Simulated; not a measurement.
Input for the program: R-CCSD(T)/aug-cc-pVTZ on CH4 (SMILES C) with ghost functions.

Input:
```yaml
crystal:
  periodic: [false, false, false]
  atoms:
    - {symbol: C, position_ang: [-0.04219747, 0.11208632, 3.73483223]}
    - {symbol: H, position_ang: [-0.25845007, 1.07550144, 3.27557797]}
    - {symbol: H, position_ang: [-0.79345242, -0.61283640, 3.42489434]}
    - {symbol: H, position_ang: [0.94191785, -0.22788105, 3.41568132]}
    - {symbol: H, position_ang: [-0.05874365, 0.21301600, 4.81919287]}
basis:
  gaussian:
    orbitals: aug-cc-pVTZ
    ghost_atoms:
      - {symbol: C, position_ang: [0.04221449, -0.11211833, 0.06518686]}
      - {symbol: H, position_ang: [-0.06439398, -1.09325900, 0.52546081]}
      - {symbol: H, position_ang: [0.07891513, -0.21940730, -1.01807791]}
      - {symbol: H, position_ang: [-0.80741849, 0.51078816, 0.34105329]}
      - {symbol: H, position_ang: [0.96164519, 0.35402960, 0.41628357]}
magnetization: {spin_polarized: false}
correlation: {method: ccsd_t, electrons: outside_noble_gas}
scf: {lower_state_search: off}
```

**Question.** What total energy does the run end on?

**Answer.** -40.4410 hartree (reference determinant -40.2136, T1 diagnostic 0.008).

**Question.** How many basis functions does it have, and what does it roughly cost on one machine?

**Answer.** 276 functions; roughly 5 core-minutes.
